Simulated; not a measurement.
**Width of the whole s-p valence band of zinc-blende InP at several levels of theory**

No measured value is used here.

| level (code) | value (eV) |
|---|---|
| LDA | 11.53 |
| BLYP | 11.50 |
| PBE | 11.49 |
| PBEsol | 11.52 |
| RPBE | 11.46 |
| r²SCAN | 11.97 |
| B3LYP (VWN-RPA form) | [?] |
| HSE06 | [?] |
| PBE0 | 12.82 |
| r²SCAN0 | 13.12 |
| Hartree–Fock | [?] |

Problem. Some entries are withheld; supply them.

Solution. 
- B3LYP (VWN-RPA form), value (eV): 12.57
- HSE06, value (eV): 12.71
- Hartree–Fock, value (eV): 16.38

Widths are read from band energies on the run's k points.  Values are at the measured cell. Cutoffs and k meshes differ between the levels. The program's density-functional and Hartree–Fock values are scalar-relativistic unless marked +SOC, with PAW data made under PBE.
